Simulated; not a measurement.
# Grey tin (α-Sn): surface energy of the (100) face by level of theory

No measured value is used here.

| level (code) | value (J/m²) |
|---|---|
| LDA | [?] |
| PBE | 0.87 |
| PBEsol | 1.02 |

Complete the blanks.


- LDA, value (J/m²): 1.11

Computed faces are unreconstructed. Each level is taken at its own relaxed cell. The program's density-functional and Hartree–Fock values are scalar-relativistic unless marked +SOC, with PAW data made under PBE.
